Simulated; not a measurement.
# C₂H₆N₂, SMILES CC(=N)N: vertical energies of changing the electron count

Program: an electronic-structure code through its Python package.

Contents of `c2h6n2.xyz`:
```text
10

C    -0.71680    0.17500   -0.99800
C     0.04540   -0.32100    0.13530
N    -0.26230   -1.48020    0.59900
N     1.11330    0.46570    0.65480
H    -1.30390   -0.59570   -1.52730
H    -1.48510    0.96420   -0.62700
H    -0.08280    0.71510   -1.72910
H     0.45990   -1.69440    1.35930
H     1.32170    0.27020    1.65240
H     0.99370    1.44990    0.48340
```

Typed at the interpreter:
```pycon
>>> import dft
>>> def total_energy(molecule, charge=0, unpaired=0):
...     calc = (
...         molecule.calculation()
...         .basis(gaussian="cc-pVDZ")
...         .functional("r2scan")
...     )
...     if charge:
...         calc = calc.charge(charge)
...     if unpaired:
...         calc = calc.spin("collinear", total=unpaired)
...     report = calc.run(threads=1).report
...     if report["published_state_doubts"]:
...         print("  doubts:", report["published_state_doubts"])
...     return report["free_energy_ev"]
...
>>> geometry = dft.Crystal.molecule_from_extxyz("c2h6n2.xyz")
>>> # delta-SCF style differences, no relaxation
>>> parent = total_energy(geometry, 0, 0)
>>> cation = total_energy(geometry, 1, 1)
>>> print(f"E(N)   = {parent:.5f} eV")
E(N)   = -5148.83962 eV
>>> print(f"E(N-1) = {cation:.5f} eV  (1 unpaired)")
E(N-1) = -5139.86218 eV  (1 unpaired)
>>> print(f"vertical ionisation energy {cation - parent:.3f} eV")
vertical ionisation energy 8.977 eV
```

At this unrelaxed geometry removing an electron costs 8.98 eV.

Total energies depend on the basis set; only differences at equal settings carry meaning. The geometry is a force-field or estimated start, not a minimum of this method, and the basis set is short of its limit. All parts are taken at fixed geometry, without zero-point energy. At an unrelaxed start these energies can be a whole eV from those at the minimum, and a small affinity can change sign. Finished in 13 s on 1 thread of Arm Neoverse V2 (shared host), peak memory 0.24 GiB.
